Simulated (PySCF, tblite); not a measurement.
# CN−: changes of charge

Aim: compute the changes of charge of CN− (`[C-]#N`).

Programs: tblite 0.8.0 and PySCF 2.14.0, with routines of our own; each step states its level. All values are computed. Atoms count from 0.

## 1. The system as given

2 atoms, charge -1, multiplicity 1; geometry from: start built from the parent or by distance geometry.

## 2. Optimising the geometry with GFN2-xTB

The job: settings as JSON, then the geometry in Å.

```
{"job": {"kind": "relax", "xc": "GFN2-xTB", "basis": "xTB"}, "charge": -1, "multiplicity": 1}
C      0.589800    -0.006100    -0.005300
N     -0.584300     0.008700    -0.023000
```

Run with:

```bash
> OMP_NUM_THREADS=1 python redox_run.py task.json out
```

The driver reads the jobs from task.json and runs them one after another.

Standard output:

```text
step      E/eV     max force
  0    -139.11366    2.798
  1    -139.01987    4.473
  2    -139.14746    0.485
  3    -139.14862    0.101
  4    -139.14867    0.002
```

Relaxation path: (the energy doesn't fall at every step)

| step | energy from step 0 (eV) | largest force (eV/Å) |
| --- | --- | --- |
| 0 | 0.0000 | 2.7975 |
| 1 | 0.0938 | 4.4729 |
| 2 | -0.0338 | 0.4851 |
| 3 | -0.0350 | 0.1010 |
| 4 | -0.0350 | 0.0020 |

The bond:

| bond | before (Å) | after (Å) | change (Å) |
| --- | --- | --- | --- |
| C0–N1 | 1.174 | 1.200 | +0.026 |

The end geometry stands in the next job.

## 3. Harmonic vibrations with GFN2-xTB

The job: settings as JSON, then the geometry in Å.

```
{"job": {"kind": "ir", "xc": "GFN2-xTB", "basis": "xTB"}, "charge": -1, "multiplicity": 1}
C      0.602717    -0.006280    -0.005087
N     -0.597203     0.008816    -0.023210
```

Standard output:

```text
mode    cm-1     km/mol
  1    2043.8     23.67
ZPE 12.225  H(298)-E 20.902  G(298)-E -37.899 kJ/mol  S 197.22 J/(mol K)
```

The strongest bands and the atoms that carry them (share of the mass-weighted mode):

| cm⁻¹ | km/mol | atoms |
| --- | --- | --- |
| 2044 | 23.7 | C0 54 %, N1 46 % |

## 4. Relaxing the molecule at PBE0-D3(BJ)/ma-def2-SVP

The job: settings as JSON, then the geometry in Å.

```
{"job": {"xc": "PBE0", "basis": "ma-def2-SVP", "d3": "d3bj", "grid": 1, "kind": "geom"}, "charge": -1, "multiplicity": 1}
C      0.602717    -0.006280    -0.005087
N     -0.597203     0.008816    -0.023210
```

Standard output:

```text
step   0  E = -92.67349160  max force = 0.043315
step   1  E = -92.67438498  max force = 0.000987
step   2  E = -92.67438580  max force = 0.000125
optimisation converged
```

It took 0.79 s on 1 thread of Arm Neoverse V1, shared host.

Step by step:

| step | energy from step 0 (eV) | largest force component (eV/Å) |
| --- | --- | --- |
| 0 | 0.0000 | 2.2273 |
| 1 | -0.0243 | 0.0508 |
| 2 | -0.0243 | 0.0064 |

The bond:

| bond | before (Å) | after (Å) | change (Å) |
| --- | --- | --- | --- |
| C0–N1 | 1.200 | 1.179 | -0.021 |

The final coordinates are the input of the step that follows.

| at the end point | value |
| --- | --- |
| point group (found at 0.08 Å tolerance) | Cinfv |
| rotational constants (GHz, main isotopes) | 56.278, 56.278 |

## 5. Harmonic vibrations (CN−): PBE0-D3(BJ)/ma-def2-SVP

The job: settings as JSON, then the geometry in Å.

```
{"job": {"xc": "PBE0", "basis": "ma-def2-SVP", "d3": "d3bj", "grid": 2, "kind": "hessian"}, "charge": -1, "multiplicity": 1}
C      0.520507    -0.182877     0.199006
N     -0.514988     0.185413    -0.227300
```

Standard output:

```text
coarse grid: 2152 points
cycle   1  E = -92.6131644963  dE = -5.866e-03  |g| = 3.772e-01  |ddm| = 1.734e+00
cycle   2  E = -92.5516510744  dE =  6.151e-02  |g| = 6.559e-01  |ddm| = 1.167e+00
cycle   3  E = -92.6581728564  dE = -1.065e-01  |g| = 1.400e-01  |ddm| = 6.309e-01
cycle   4  E = -92.6632980968  dE = -5.125e-03  |g| = 1.428e-02  |ddm| = 1.972e-01
cycle   5  E = -92.6633473756  dE = -4.928e-05  |g| = 1.643e-03  |ddm| = 2.373e-02
cycle   6  E = -92.6633480972  dE = -7.216e-07  |g| = 2.103e-04  |ddm| = 3.676e-03
final grid: 22200 points
cycle   7  E = -92.6743910854  dE = -1.668e-06  |g| = 2.398e-03  |ddm| = 9.092e-03
cycle   8  E = -92.6743900295  dE =  1.056e-06  |g| = 3.325e-03  |ddm| = 6.642e-03
cycle   9  E = -92.6743925506  dE = -2.521e-06  |g| = 1.063e-03  |ddm| = 2.824e-03
cycle  10  E = -92.6743928298  dE = -2.792e-07  |g| = 1.959e-05  |ddm| = 1.162e-03
cycle  11  E = -92.6743928299  dE = -1.103e-10  |g| = 3.176e-06  |ddm| = 4.721e-05
cycle  12  E = -92.6743928299  dE = -5.002e-12  |g| = 3.461e-07  |ddm| = 1.457e-05
converged SCF energy = -92.6743928299

mode    cm-1
  1    2173.7
ZPE 13.002  H(298)-E 21.679  G(298)-E -37.033 kJ/mol  S 196.92 J/(mol K)
```

Run time: 1.7 s. Hardware: 1 thread of Arm Neoverse V1, shared host.

Zero-point energy 13.00 kJ/mol (xTB gave 12.22).

## 6. Single point (CN−): PBE0-D3(BJ)/ma-def2-TZVP

Geometry: PBE0-D3(BJ)/ma-def2-SVP.

The job: settings as JSON, then the geometry in Å.

```
{"job": {"kind": "sp", "xc": "PBE0", "basis": "ma-def2-TZVP", "d3": "d3bj", "grid": 2}, "charge": -1, "multiplicity": 1}
C      0.520507    -0.182877     0.199006
N     -0.514988     0.185413    -0.227300
```

Standard output:

```text
coarse grid: 2152 points
cycle   1  E = -92.7233914074  dE =  1.026e-02  |g| = 4.167e-01  |ddm| = 1.238e+00
cycle   2  E = -92.6442844808  dE =  7.911e-02  |g| = 7.358e-01  |ddm| = 1.034e+00
cycle   3  E = -92.7756170611  dE = -1.313e-01  |g| = 1.460e-01  |ddm| = 6.480e-01
cycle   4  E = -92.7806578941  dE = -5.041e-03  |g| = 2.854e-02  |ddm| = 1.303e-01
cycle   5  E = -92.7808450450  dE = -1.872e-04  |g| = 2.016e-03  |ddm| = 1.852e-02
cycle   6  E = -92.7808461396  dE = -1.095e-06  |g| = 2.715e-04  |ddm| = 1.825e-03
final grid: 22200 points
cycle   7  E = -92.7773335259  dE = -6.426e-06  |g| = 3.007e-03  |ddm| = 1.319e-02
cycle   8  E = -92.7773323852  dE =  1.141e-06  |g| = 3.786e-03  |ddm| = 4.987e-03
cycle   9  E = -92.7773354168  dE = -3.032e-06  |g| = 1.240e-03  |ddm| = 2.465e-03
cycle  10  E = -92.7773357625  dE = -3.458e-07  |g| = 1.136e-04  |ddm| = 7.995e-04
cycle  11  E = -92.7773357656  dE = -3.096e-09  |g| = 8.554e-06  |ddm| = 1.161e-04
converged SCF energy = -92.7773357656
```

Wall time 0.38 s (1 thread of Arm Neoverse V1, shared host).

## 7. Single point (CN radical): PBE0-D3(BJ)/ma-def2-TZVP

Geometry: PBE0-D3(BJ)/ma-def2-SVP, that of another charge or spin state.

The job: settings as JSON, then the geometry in Å.

```
{"job": {"kind": "sp", "xc": "PBE0", "basis": "ma-def2-TZVP", "d3": "d3bj", "grid": 2}, "charge": 0, "multiplicity": 2}
C      0.520507    -0.182877     0.199006
N     -0.514988     0.185413    -0.227300
```

Standard output:

```text
final grid: 22200 points
cycle   1  E = -92.5882179959  dE = -1.546e-02  |g| = 3.079e-01  |ddm| = 4.283e-01
cycle   2  E = -92.4249669700  dE =  1.633e-01  |g| = 6.641e-01  |ddm| = 4.867e-01
cycle   3  E = -92.6279107613  dE = -2.029e-01  |g| = 1.117e-01  |ddm| = 3.694e-01
cycle   4  E = -92.6333306578  dE = -5.420e-03  |g| = 1.265e-02  |ddm| = 6.514e-02
cycle   5  E = -92.6335060593  dE = -1.754e-04  |g| = 5.118e-03  |ddm| = 1.440e-02
cycle   6  E = -92.6335892873  dE = -8.323e-05  |g| = 4.386e-03  |ddm| = 1.281e-02
cycle   7  E = -92.6336586920  dE = -6.940e-05  |g| = 1.118e-03  |ddm| = 1.759e-02
cycle   8  E = -92.6336665911  dE = -7.899e-06  |g| = 4.314e-04  |ddm| = 6.927e-03
cycle   9  E = -92.6336669447  dE = -3.536e-07  |g| = 1.129e-04  |ddm| = 1.027e-03
cycle  10  E = -92.6336669777  dE = -3.299e-08  |g| = 4.126e-05  |ddm| = 4.269e-04
cycle  11  E = -92.6336669790  dE = -1.335e-09  |g| = 2.069e-06  |ddm| = 8.681e-05
converged SCF energy = -92.6336669790
```

Run time: 0.79 s. Hardware: 1 thread of Arm Neoverse V1, shared host.

## 8. Relaxing the molecule with GFN2-xTB

This step treats CN radical, labelled `[C]#N` (the label fixes atoms and charge, not where charge and spin sit).

The job: settings as JSON, then the geometry in Å.

```
{"job": {"kind": "relax", "xc": "GFN2-xTB", "basis": "xTB"}, "charge": 0, "multiplicity": 2}
C      0.536800    -0.189000     0.193700
N     -0.525700     0.194100    -0.250300
```

Standard output:

```text
step      E/eV     max force
  0    -132.88795    7.928
  1    -131.09901   34.042
  2    -133.15062    4.141
  3    -133.21150    1.916
  4    -133.22596    0.274
  5    -133.22623    0.015
  6    -133.22623    0.000
```

The steps of the relaxation: (the energy doesn't fall at every step)

| step | energy from step 0 (eV) | largest force (eV/Å) |
| --- | --- | --- |
| 0 | 0.0000 | 7.9283 |
| 1 | 1.7889 | 34.0415 |
| 2 | -0.2627 | 4.1405 |
| 3 | -0.3236 | 1.9157 |
| 4 | -0.3380 | 0.2739 |
| 5 | -0.3383 | 0.0148 |
| 6 | -0.3383 | 0.0000 |

The bond:

| bond | before (Å) | after (Å) | change (Å) |
| --- | --- | --- | --- |
| C0–N1 | 1.214 | 1.136 | -0.078 |

The end geometry stands in the next job.

## 9. Harmonic vibrations with GFN2-xTB

The job: settings as JSON, then the geometry in Å.

```
{"job": {"kind": "ir", "xc": "GFN2-xTB", "basis": "xTB"}, "charge": 0, "multiplicity": 2}
C      0.502679    -0.176711     0.179485
N     -0.491647     0.181783    -0.236076
```

Standard output:

```text
mode    cm-1     km/mol
  1    2371.5      1.14
ZPE 14.185  H(298)-E 22.861  G(298)-E -37.383 kJ/mol  S 202.06 J/(mol K)
```

The strongest bands and the atoms that carry them (share of the mass-weighted mode):

| cm⁻¹ | km/mol | atoms |
| --- | --- | --- |
| 2372 | 1.1 | C0 54 %, N1 46 % |

## 10. Optimising the geometry at PBE0-D3(BJ)/ma-def2-SVP

This step treats CN radical, labelled `[C]#N` (the label fixes atoms and charge, not where charge and spin sit).

The job: settings as JSON, then the geometry in Å.

```
{"job": {"xc": "PBE0", "basis": "ma-def2-SVP", "d3": "d3bj", "grid": 1, "kind": "geom"}, "charge": 0, "multiplicity": 2}
C      0.502679    -0.176711     0.179485
N     -0.491647     0.181783    -0.236076
```

Standard output:

```text
step   0  E = -92.52701267  max force = 0.068416
step   1  E = -92.52922493  max force = 0.002140
step   2  E = -92.52922723  max force = 0.000217
optimisation converged
```

Run time: 0.87 s. Hardware: 1 thread of Arm Neoverse V1, shared host.

Step by step:

| step | energy from step 0 (eV) | largest force component (eV/Å) |
| --- | --- | --- |
| 0 | 0.0000 | 3.5181 |
| 1 | -0.0602 | 0.1100 |
| 2 | -0.0603 | 0.0112 |

The bond:

| bond | before (Å) | after (Å) | change (Å) |
| --- | --- | --- | --- |
| C0–N1 | 1.136 | 1.167 | +0.031 |

The end geometry stands in the next job.

| at the end point | value |
| --- | --- |
| point group (found at 0.08 Å tolerance) | Cinfv |
| rotational constants (GHz, main isotopes) | 57.449, 57.449 |
| dipole moment (D) | 1.61 |
| ⟨S²⟩ | 0.766 |

## 11. Harmonic vibrations (CN radical, [C]#N): PBE0-D3(BJ)/ma-def2-SVP

The job: settings as JSON, then the geometry in Å.

```
{"job": {"xc": "PBE0", "basis": "ma-def2-SVP", "d3": "d3bj", "grid": 2, "kind": "hessian"}, "charge": 0, "multiplicity": 2}
C      0.516569    -0.181584     0.184122
N     -0.505812     0.186652    -0.240656
```

Standard output:

```text
coarse grid: 2152 points
cycle   1  E = -92.4826781092  dE =  1.459e-01  |g| = 2.510e-01  |ddm| = 1.245e+00
cycle   2  E = -92.1912950636  dE =  2.914e-01  |g| = 8.329e-01  |ddm| = 7.575e-01
cycle   3  E = -92.5170857157  dE = -3.258e-01  |g| = 2.257e-02  |ddm| = 5.634e-01
cycle   4  E = -92.5177862354  dE = -7.005e-04  |g| = 1.307e-02  |ddm| = 6.096e-02
cycle   5  E = -92.5180691571  dE = -2.829e-04  |g| = 8.964e-03  |ddm| = 2.825e-02
cycle   6  E = -92.5182712052  dE = -2.020e-04  |g| = 4.659e-03  |ddm| = 2.886e-02
cycle   7  E = -92.5183810241  dE = -1.098e-04  |g| = 1.751e-03  |ddm| = 3.710e-02
cycle   8  E = -92.5183859805  dE = -4.956e-06  |g| = 6.259e-04  |ddm| = 4.414e-03
final grid: 22200 points
cycle   9  E = -92.5292272165  dE =  1.550e-06  |g| = 3.472e-03  |ddm| = 5.236e-03
cycle  10  E = -92.5291901534  dE =  3.706e-05  |g| = 9.707e-03  |ddm| = 8.898e-03
cycle  11  E = -92.5292325280  dE = -4.237e-05  |g| = 4.418e-04  |ddm| = 6.766e-03
cycle  12  E = -92.5292326487  dE = -1.207e-07  |g| = 8.990e-05  |ddm| = 4.548e-04
cycle  13  E = -92.5292326772  dE = -2.854e-08  |g| = 3.823e-05  |ddm| = 3.197e-04
cycle  14  E = -92.5292326832  dE = -5.955e-09  |g| = 1.981e-05  |ddm| = 1.468e-04
cycle  15  E = -92.5292326851  dE = -1.914e-09  |g| = 8.586e-06  |ddm| = 1.093e-04
cycle  16  E = -92.5292326854  dE = -3.314e-10  |g| = 8.634e-07  |ddm| = 6.888e-05
cycle  17  E = -92.5292326854  dE = -1.464e-12  |g| = 2.054e-07  |ddm| = 4.027e-06
converged SCF energy = -92.5292326854

mode    cm-1
  1    2213.2
ZPE 13.238  H(298)-E 21.915  G(298)-E -38.464 kJ/mol  S 202.51 J/(mol K)
```

Run time: 3 s. Hardware: 1 thread of Arm Neoverse V1, shared host; peak memory 0.4 GiB.

Zero-point energy 13.24 kJ/mol (xTB gave 14.19).

## 12. Single point (CN−): PBE0-D3(BJ)/ma-def2-TZVP

Geometry: PBE0-D3(BJ)/ma-def2-SVP, that of another charge or spin state.

The job: settings as JSON, then the geometry in Å.

```
{"job": {"kind": "sp", "xc": "PBE0", "basis": "ma-def2-TZVP", "d3": "d3bj", "grid": 2}, "charge": -1, "multiplicity": 1}
C      0.516569    -0.181584     0.184122
N     -0.505812     0.186652    -0.240656
```

Standard output:

```text
coarse grid: 2152 points
cycle   1  E = -92.7215642814  dE =  3.327e-02  |g| = 4.252e-01  |ddm| = 1.247e+00
cycle   2  E = -92.6447021096  dE =  7.686e-02  |g| = 7.336e-01  |ddm| = 1.075e+00
cycle   3  E = -92.7758892307  dE = -1.312e-01  |g| = 1.440e-01  |ddm| = 6.871e-01
cycle   4  E = -92.7806968331  dE = -4.808e-03  |g| = 2.987e-02  |ddm| = 1.292e-01
cycle   5  E = -92.7809027155  dE = -2.059e-04  |g| = 1.894e-03  |ddm| = 1.939e-02
cycle   6  E = -92.7809037021  dE = -9.865e-07  |g| = 2.668e-04  |ddm| = 1.802e-03
final grid: 22200 points
cycle   7  E = -92.7774282478  dE = -6.641e-06  |g| = 2.959e-03  |ddm| = 1.297e-02
cycle   8  E = -92.7774272240  dE =  1.024e-06  |g| = 3.679e-03  |ddm| = 4.971e-03
cycle   9  E = -92.7774301253  dE = -2.901e-06  |g| = 1.158e-03  |ddm| = 2.413e-03
cycle  10  E = -92.7774304238  dE = -2.985e-07  |g| = 1.165e-04  |ddm| = 7.552e-04
cycle  11  E = -92.7774304270  dE = -3.248e-09  |g| = 8.105e-06  |ddm| = 1.215e-04
converged SCF energy = -92.7774304270
```

Wall time 0.35 s (1 thread of Arm Neoverse V1, shared host); peak memory 0.4 GiB.

## 13. Single point (CN radical, [C]#N): PBE0-D3(BJ)/ma-def2-TZVP

Geometry: PBE0-D3(BJ)/ma-def2-SVP.

The job: settings as JSON, then the geometry in Å.

```
{"job": {"kind": "sp", "xc": "PBE0", "basis": "ma-def2-TZVP", "d3": "d3bj", "grid": 2}, "charge": 0, "multiplicity": 2}
C      0.516569    -0.181584     0.184122
N     -0.505812     0.186652    -0.240656
```

Standard output:

```text
final grid: 22200 points
cycle   1  E = -92.5862473370  dE = -1.321e-02  |g| = 3.175e-01  |ddm| = 4.321e-01
cycle   2  E = -92.4167022165  dE =  1.695e-01  |g| = 6.798e-01  |ddm| = 5.003e-01
cycle   3  E = -92.6288657718  dE = -2.122e-01  |g| = 1.078e-01  |ddm| = 3.769e-01
cycle   4  E = -92.6339188655  dE = -5.053e-03  |g| = 1.365e-02  |ddm| = 6.457e-02
cycle   5  E = -92.6341113684  dE = -1.925e-04  |g| = 5.404e-03  |ddm| = 1.506e-02
cycle   6  E = -92.6342005664  dE = -8.920e-05  |g| = 4.526e-03  |ddm| = 1.354e-02
cycle   7  E = -92.6342699210  dE = -6.935e-05  |g| = 1.095e-03  |ddm| = 1.774e-02
cycle   8  E = -92.6342770840  dE = -7.163e-06  |g| = 4.216e-04  |ddm| = 6.517e-03
cycle   9  E = -92.6342774118  dE = -3.277e-07  |g| = 1.077e-04  |ddm| = 1.001e-03
cycle  10  E = -92.6342774416  dE = -2.981e-08  |g| = 3.903e-05  |ddm| = 4.031e-04
cycle  11  E = -92.6342774428  dE = -1.178e-09  |g| = 2.082e-06  |ddm| = 8.202e-05
converged SCF energy = -92.6342774428
```

It took 0.77 s on 1 thread of Arm Neoverse V1, shared host; peak memory 0.4 GiB.

## 14. Changes of charge: PBE0-D3(BJ)/ma-def2-TZVP

This step combines the energies above: geometries from PBE0-D3(BJ)/ma-def2-SVP, zero-point and thermal terms from PBE0-D3(BJ)/ma-def2-SVP.

The job: settings as JSON, then the geometry in Å.

```
{"job": {"kind": "rx", "dirs": [1], "geom": {"xc": "PBE0", "basis": "ma-def2-SVP", "d3": "d3bj", "grid": 1}, "hess": 1, "level": {"xc": "PBE0", "basis": "ma-def2-TZVP", "d3": "d3bj"}}, "charge": -1, "multiplicity": 1}
C      0.520507    -0.182877     0.199006
N     -0.514988     0.185413    -0.227300
```

Output (the driver's rows laid out field by field):

```text
ionisation and electron attachment, PBE0-D3(BJ)/ma-def2-TZVP // PBE0-D3(BJ)/ma-def2-SVP

row 1
  change                  oxidation
  charge                  0
  multiplicity            2
  vertical_ev             3.9094
  vertical_s2             0.764
  formula                 CN
  smiles                  [C]#N
  kept                    yes
  pieces                  1
  point_group             Cinfv
  adiabatic_electronic_ev 3.8928
  adiabatic_ev            3.8953
  free_energy_ev          3.878
  s2                      0.764
  bonds_moved             0 1 1.179 1.167
  spin_on                 0 C 0.916; 1 N 0.084
  charge_moved            0 C 0.639; 1 N 0.361
  vertical_back_ev        3.8954
  relaxation_parent_ev    -0.0026
  relaxation_ion_ev       0.0166
  reorganisation_ev       0.014
```

Run time: 9.1 s. Hardware: 1 thread of Arm Neoverse V1, shared host; peak memory 0.4 GiB.

Energy taken up on oxidation, or given off on reduction (eV; adiabatic with zero-point energy):

| change | product | vertical | adiabatic | free energy | reorganisation | ⟨S²⟩ |
| --- | --- | --- | --- | --- | --- | --- |
| oxidation (multiplicity 2) | [C]#N | 3.91 | 3.90 | 3.88 | 0.01 | 0.76 |

On oxidation to multiplicity 2 charge changes most on C0 (+0.64 e), N1 (+0.36 e); the spin sits on C0 (0.92), N1 (0.08); the bond C0–N1 goes from 1.179 to 1.167 Å.

## 15. Single point (CN−): wavefunction

Geometry: PBE0-D3(BJ)/ma-def2-SVP.

The job: settings as JSON, then the geometry in Å.

```
{"job": {"kind": "sp", "xc": "CCSD(T)", "basis": "aug-cc-pVTZ", "grid": 2}, "charge": -1, "multiplicity": 1}
C      0.520507    -0.182877     0.199006
N     -0.514988     0.185413    -0.227300
```

Level: wavefunction single point, frozen core, gas phase.

Standard output:

```text
final grid: 22200 points
cycle   1  E = -92.3017218541  dE = -9.811e-02  |g| = 3.448e-01  |ddm| = 2.616e+00
cycle   2  E = -92.3248405893  dE = -2.312e-02  |g| = 2.845e-01  |ddm| = 7.042e-01
cycle   3  E = -92.3410407595  dE = -1.620e-02  |g| = 3.847e-02  |ddm| = 3.076e-01
cycle   4  E = -92.3415905181  dE = -5.498e-04  |g| = 1.290e-02  |ddm| = 9.918e-02
cycle   5  E = -92.3416433884  dE = -5.287e-05  |g| = 2.352e-03  |ddm| = 2.506e-02
cycle   6  E = -92.3416476008  dE = -4.212e-06  |g| = 7.548e-04  |ddm| = 7.972e-03
cycle   7  E = -92.3416480466  dE = -4.458e-07  |g| = 1.765e-04  |ddm| = 2.776e-03
cycle   8  E = -92.3416480631  dE = -1.653e-08  |g| = 1.948e-05  |ddm| = 5.170e-04
cycle   9  E = -92.3416480633  dE = -1.682e-10  |g| = 3.934e-06  |ddm| = 7.901e-05
converged SCF energy = -92.3416480633
E(HF, exact integrals) = -92.3417044798
E(MP2) = -92.6928284093
E(CCSD) = -92.6928953194
E(CCSD(T)) = -92.7130328420
T1 diagnostic = 0.0177
```

Wall time 9.7 s (1 thread of Arm Neoverse V1, shared host); peak memory 0.66 GiB.

## 16. Single point (CN radical): wavefunction

Geometry: PBE0-D3(BJ)/ma-def2-SVP, that of another charge or spin state.

The job: settings as JSON, then the geometry in Å.

```
{"job": {"kind": "sp", "xc": "CCSD(T)", "basis": "aug-cc-pVTZ", "grid": 2}, "charge": 0, "multiplicity": 2}
C      0.520507    -0.182877     0.199006
N     -0.514988     0.185413    -0.227300
```

With the program's defaults for keys left out, this is: wavefunction single point, frozen core, gas phase.

Standard output:

```text
final grid: 22200 points
cycle   1  E = -92.2350527851  dE = -2.402e-11  |g| = 2.818e-06  |ddm| = 7.425e-06
converged SCF energy = -92.2350527851
E(HF, exact integrals) = -92.2350968084
E(MP2) = -92.5124541789
E(CCSD) = -92.5516491166
E(CCSD(T)) = -92.5708708819
T1 diagnostic = 0.1305
```

It took 53 s on 1 thread of Arm Neoverse V1, shared host; peak memory 3.2 GiB.

## 17. Single point (CN−): wavefunction

Geometry: PBE0-D3(BJ)/ma-def2-SVP, that of another charge or spin state.

The job: settings as JSON, then the geometry in Å.

```
{"job": {"kind": "sp", "xc": "CCSD(T)", "basis": "aug-cc-pVTZ", "grid": 2}, "charge": -1, "multiplicity": 1}
C      0.516569    -0.181584     0.184122
N     -0.505812     0.186652    -0.240656
```

Method: wavefunction single point, frozen core, gas phase.

Standard output:

```text
final grid: 22200 points
cycle   1  E = -92.3027779347  dE = -6.820e-02  |g| = 3.447e-01  |ddm| = 2.662e+00
cycle   2  E = -92.3268880647  dE = -2.411e-02  |g| = 2.769e-01  |ddm| = 7.090e-01
cycle   3  E = -92.3421257039  dE = -1.524e-02  |g| = 3.866e-02  |ddm| = 3.045e-01
cycle   4  E = -92.3426672998  dE = -5.416e-04  |g| = 1.312e-02  |ddm| = 9.870e-02
cycle   5  E = -92.3427213224  dE = -5.402e-05  |g| = 2.328e-03  |ddm| = 2.556e-02
cycle   6  E = -92.3427254924  dE = -4.170e-06  |g| = 7.397e-04  |ddm| = 8.064e-03
cycle   7  E = -92.3427259347  dE = -4.423e-07  |g| = 1.669e-04  |ddm| = 2.861e-03
cycle   8  E = -92.3427259501  dE = -1.538e-08  |g| = 1.789e-05  |ddm| = 5.010e-04
cycle   9  E = -92.3427259503  dE = -1.494e-10  |g| = 3.494e-06  |ddm| = 7.572e-05
converged SCF energy = -92.3427259503
E(HF, exact integrals) = -92.3427831215
E(MP2) = -92.6920317990
E(CCSD) = -92.6926697816
E(CCSD(T)) = -92.7124638102
T1 diagnostic = 0.0173
```

Run time: 11 s. Hardware: 1 thread of Arm Neoverse V1, shared host; peak memory 0.64 GiB.

[end of part 1 of 2]
